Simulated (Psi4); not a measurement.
# C4H10N2 (piperazine): B3LYP/6-31G(d) (spherical functions)

Aim: the energy change on altering one bond length of C4H10N2 (piperazine) at B3LYP/6-31G* (spherical functions), from 2 runs. 

Program for the calculation: Psi4 1.11.

2 further runs of the same task are left out: 2 set aside as unsound or not needed. Runs told in other sessions of the task aren't counted.

## Step 1: The structure to begin with

The species is C4H10N2 (16 atoms), meant as a singlet with charge 0. SMILES: `C1CNCCN1`. The coordinates come from a PBE0-D4/def2-TZVP relaxation. This is one conformer, not always the lowest.

Bond lengths: C1–C2 1.524 Å, C2–N3 1.454 Å, N3–C4 1.454 Å, C4–C5 1.524 Å, C1–N6 1.454 Å, C5–N6 1.454 Å, C1–H7 1.098 Å, C1–H8 1.094 Å, C2–H9 1.098 Å, C2–H10 1.094 Å, N3–H11 1.014 Å, C4–H12 1.094 Å, C4–H13 1.098 Å, C5–H14 1.098 Å, C5–H15 1.094 Å, N6–H16 1.014 Å. Some angles: C1–C2–N3 113.2°, C2–C1–N6 113.2°, C2–N3–C4 111.5°, N3–C4–C5 113.2°, C4–C5–N6 113.2°, C1–N6–C5 111.5°, C1–C2–H9 109.1°, C1–C2–H10 110.9°, N3–C2–H9 107.7°, N3–C2–H10 108.9°.

## Step 2: Energy and gradient at B3LYP/6-31G(d) (spherical functions)

Contents of c4h10n2.json:

```json
{
  "schema_name": "qcschema_input",
  "schema_version": 1,
  "molecule": {
    "schema_name": "qcschema_molecule",
    "schema_version": 2,
    "symbols": ["C", "C", "N", "C", "C", "N", "H", "H", "H", "H", "H", "H", "H", "H", "H", "H"],
    "geometry": [2.68446934, 0.08547231, 0.14702069, 1.22080087, -2.39479323, 0.09960746, -1.22036623, -2.18609187, -1.14545749, -2.68446934, -0.08547231, -0.14702069, -1.22080087, 2.39479323, -0.09960746, 1.22036623, 2.18609187, 1.14545749, 3.25150056, 0.57676331, -1.78800217, 4.42275282, -0.10465303, 1.25160341, 0.88176511, -3.02089729, 2.04903004, 2.31994117, -3.88253681, -0.82577252, -0.95763761, -1.94290302, -3.0283806, -4.42275282, 0.10465303, -1.25160341, -3.25150056, -0.57676331, 1.78800217, -0.88174621, 3.02089729, -2.04903004, -2.31994117, 3.88253681, 0.82577252, 0.95763761, 1.94290302, 3.0283806],
    "molecular_charge": 0,
    "molecular_multiplicity": 1,
    "fix_symmetry": "c1",
    "fix_com": true,
    "fix_orientation": true
  },
  "driver": "gradient",
  "model": {
    "method": "b3lyp",
    "basis": "6-31G*"
  },
  "keywords": {
    "reference": "rks",
    "puream": true,
    "e_convergence": 1e-09,
    "d_convergence": 1e-08,
    "scf_type": "pk",
    "dft_radial_points": 99,
    "dft_spherical_points": 590,
    "scf_properties": ["WIBERG_LOWDIN_INDICES", "MULLIKEN_CHARGES", "QUADRUPOLE"]
  }
}
```

Started as:

```bash
$ psi4 --qcschema c4h10n2.json -n 1 --memory 2200MB
```

stdout, cut to the lines that bear on the results:

```text
[...]
  Running in c1 symmetry.
[...]
  Nuclear repulsion =  263.051881999705870
[...]
  Multiplicity = 1
[...]
  Nalpha       = 24
  Nbeta        = 24
[...]
    Number of basis functions: 104
[...]
   @RKS iter   1:  -267.48400942512643    2.64342e-02   8.76830e-03 ADIIS/DIIS
[...]
   @RKS iter  10:  -267.92066671577976   -1.81899e-12   1.88979e-09 DIIS
[...]
  @RKS Final Energy:  -267.92066671577976
   => Energetics <=
    Nuclear Repulsion Energy =            263.0518819997058699
    One-Electron Energy =                -882.3603840964271967
    Two-Electron Energy =                 383.2776891003081801
    DFT Exchange-Correlation Energy =     -31.8898537193666094
    Empirical Dispersion Energy =           0.0000000000000000
    VV10 Nonlocal Energy =                  0.0000000000000000
    Total Energy =                       -267.9206667157797597
[...]
 Multipole Moments:
 ------------------------------------------------------------------------------------
     Multipole            Electronic (a.u.)      Nuclear  (a.u.)        Total (a.u.)
 ------------------------------------------------------------------------------------
 L = 1.  Multiply by 2.5417464519 to convert [e a0] to [Debye]
 Dipole X            :         -0.0000191            0.0000189           -0.0000002
 Dipole Y            :         -0.0000007            0.0000000           -0.0000007
 Dipole Z            :          0.0000007            0.0000000            0.0000007
 Magnitude           :                                                    0.0000010
 L = 2.  Multiply by 1.3450342976 to convert [e a0^2] to [Debye ang]
 Quadrupole XX       :       -228.3045805          199.6302536          -28.6743269
 Quadrupole XY       :          8.3334706          -11.7754797           -3.4420091
[...]
  Mulliken Charges: (a.u.)
   Center  Symbol    Alpha    Beta     Spin     Total
       1     C     3.07477  3.07477  0.00000 -0.14953
       2     C     3.07477  3.07477  0.00000 -0.14953
       3     N     3.75553  3.75553  0.00000 -0.51106
       4     C     3.07477  3.07477  0.00000 -0.14953
       5     C     3.07477  3.07477  0.00000 -0.14953
       6     N     3.75553  3.75553  0.00000 -0.51106
       7     H     0.43537  0.43537  0.00000  0.12926
       8     H     0.43375  0.43375  0.00000  0.13249
       9     H     0.43537  0.43537  0.00000  0.12926
      10     H     0.43375  0.43375  0.00000  0.13249
      11     H     0.35669  0.35669  0.00000  0.28662
[...]
  -Total Gradient:
     Atom            X                  Y                   Z
    ------   -----------------  -----------------  -----------------
       1       -0.006580724078     0.000378739145     0.001134380339
       2       -0.003365717109     0.005500120415    -0.001766008397
       3        0.004380693567     0.007552743712     0.001382225530
       4        0.006580677943    -0.000378857611    -0.001134059713
       5        0.003364615788    -0.005500359306     0.001766964854
       6       -0.004380694718    -0.007552572249    -0.001382951717
       7       -0.000802014173    -0.000557099489     0.001810243237
       8       -0.002196249989    -0.000089004767    -0.001109041540
       9        0.000272893850     0.000870248950    -0.001844165926
      10       -0.001077604100     0.002026268550     0.000904772720
      11       -0.000804265880    -0.000869580342     0.004605806869
      12        0.002196260427     0.000089009425     0.001109042308
[...]
```

Wall time 52 s (1 thread of AMD EPYC 7B13 (Zen 3), shared host); peak memory 1.1 GiB.

## Step 3: The distorted shape

Contents of calc.py:

```python
import psi4

psi4.set_memory('2200 MB')
psi4.set_num_threads(1)
psi4.core.set_output_file('c4h10n2.out', False)

molecule = psi4.geometry("""
0 1
C      2.95568662     0.58633288    -1.41244934
C      1.49201814    -1.89393265    -1.45986256
N     -0.94914896    -1.68523130    -2.70492752
C     -2.41325207     0.41538826    -1.70649072
C     -0.94958360     2.89565380    -1.65907749
N      1.49158351     2.68695244    -0.41401254
H      3.52271784     1.07762388    -3.34747220
H      4.69397009     0.39620754    -0.30786662
H      0.88176511    -3.02089729     2.04903004
H      2.59115845    -3.38167624    -2.38524255
H     -0.68642034    -1.44204245    -4.58785063
H     -4.15153554     0.60551360    -2.81107344
H     -2.98028329    -0.07590274     0.22853214
H     -0.61052894     3.52175786    -3.60850007
H     -2.04872390     4.38339738    -0.73369751
H      1.22885488     2.44376359     1.46891057
units au
symmetry c1
""")

options = {'basis': '6-31G*', 'reference': 'rks', 'puream': True, 'e_convergence': 1e-09, 'd_convergence': 1e-08, 'scf_type': 'pk', 'dft_radial_points': 99, 'dft_spherical_points': 590}
psi4.set_options(options)

energy_value = psi4.gradient('b3lyp', molecule=molecule)
print('gradient / Eh bohr^-1')
print(energy_value.np.round(6))
```

Started as:

```bash
$ python calc.py
```

c4h10n2.out, cut to the lines that bear on the results:

```text
[...]
  Running in c1 symmetry.
[...]
  Nuclear repulsion =  260.137206040771389
[...]
  Multiplicity = 1
[...]
  Nalpha       = 24
  Nbeta        = 24
[...]
    Number of basis functions: 104
[...]
   @RKS iter   1:  -267.28685899750116   -9.52190e-03   9.19060e-03 DIIS/ADIIS
[...]
   @RKS iter  14:  -267.80648065907093   -1.36424e-12   3.41607e-09 DIIS
[...]
    Orbital Energies [Eh]
    ---------------------
    Doubly Occupied:
       1A    -14.330117     2A    -14.311189     3A    -10.249063
       4A    -10.208709     5A    -10.199228     6A    -10.198639
       7A     -0.941353     8A     -0.885148     9A     -0.761958
      10A     -0.667632    11A     -0.637100    12A     -0.581829
      13A     -0.517408    14A     -0.465003    15A     -0.455907
      16A     -0.442414    17A     -0.435912    18A     -0.394720
      19A     -0.392385    20A     -0.347320    21A     -0.345811
      22A     -0.281517    23A     -0.248539    24A     -0.201488
[...]
  @RKS Final Energy:  -267.80648065907093
   => Energetics <=
    Nuclear Repulsion Energy =            260.1372060407713889
    One-Electron Energy =                -876.0701090451274240
    Two-Electron Energy =                 379.8715045868874540
    DFT Exchange-Correlation Energy =     -31.7450822416023790
    Empirical Dispersion Energy =           0.0000000000000000
    VV10 Nonlocal Energy =                  0.0000000000000000
    Total Energy =                       -267.8064806590709850
[...]
  -Total Gradient:
     Atom            X                  Y                   Z
    ------   -----------------  -----------------  -----------------
       1        0.001728731831     0.002063294911    -0.026349590448
       2        0.015661664230     0.012798974292    -0.011341400224
       3       -0.013376879467     0.005203012199    -0.024137515114
       4        0.010295453784    -0.002289936180    -0.003434076237
       5        0.001856388786    -0.005443911109     0.002266216679
       6       -0.006257379314    -0.008627308777     0.001809590732
       7        0.001101505045     0.003432317695     0.004249143358
       8       -0.001373274798     0.000060322771    -0.000143253178
       9       -0.011252932974    -0.020949111427     0.060709388377
      10        0.001682022244     0.005905159201    -0.009021519616
      11       -0.001873349011     0.005996268008     0.006506396524
      12        0.001581269455     0.000217023927     0.001768870487
[...]
```

The script printed:

```text
gradient / Eh bohr^-1
[[ 1.7290e-03  2.0630e-03 -2.6350e-02]
 [ 1.5662e-02  1.2799e-02 -1.1341e-02]
 [-1.3377e-02  5.2030e-03 -2.4138e-02]
 [ 1.0295e-02 -2.2900e-03 -3.4340e-03]
 [ 1.8560e-03 -5.4440e-03  2.2660e-03]
 [-6.2570e-03 -8.6270e-03  1.8100e-03]
 [ 1.1020e-03  3.4320e-03  4.2490e-03]
 [-1.3730e-03  6.0000e-05 -1.4300e-04]
 [-1.1253e-02 -2.0949e-02  6.0709e-02]
 [ 1.6820e-03  5.9050e-03 -9.0220e-03]
 [-1.8730e-03  5.9960e-03  6.5060e-03]
 [ 1.5810e-03  2.1700e-04  1.7690e-03]
 [-6.0500e-04  1.9040e-03 -1.6900e-04]
 [-2.2000e-05 -1.3180e-03  1.7810e-03]
 [ 1.0620e-03 -1.4560e-03 -6.1600e-04]
 [-2.0800e-04  2.5030e-03 -3.8790e-03]]
```

Wall time 60 s (1 thread of AMD EPYC 7B13 (Zen 3), shared host); peak memory 1.1 GiB.

## Step 4: Summary of results

Level: B3LYP/6-31G* (spherical functions).

| quantity | value |
| --- | --- |
| first shape: total energy | -267.92067 Eh |
| first shape: dipole moment | 0.00 D |
| first shape: HOMO energy | -5.13 eV |
| first shape: LUMO energy | 2.28 eV |
| first shape: HOMO–LUMO gap | 7.42 eV |
| first shape: largest force on an atom | 0.455 eV/Å |
| distorted shape: total energy | -267.80648 Eh |
| distorted shape: dipole moment | 1.68 D |
| distorted shape: HOMO energy | -5.48 eV |
| distorted shape: LUMO energy | -1.23 eV |
| distorted shape: HOMO–LUMO gap | 4.25 eV |
| distorted shape: largest force on an atom | 3.353 eV/Å |
| energy change with the C2–H9 bond stretched from 1.098 to 1.977 Å | 3.107 eV |

**Reading.** With the C2–H9 bond stretched from 1.098 to 1.977 Å the energy rises by 3.11 eV (72 kcal/mol). The first shape isn't relaxed at this level, so the change isn't measured from a minimum. A restricted reference can't describe the breaking bond well at this length. The largest force (first shape) is 0.45 eV/Å: the shape isn't a stationary point for this species at this level.
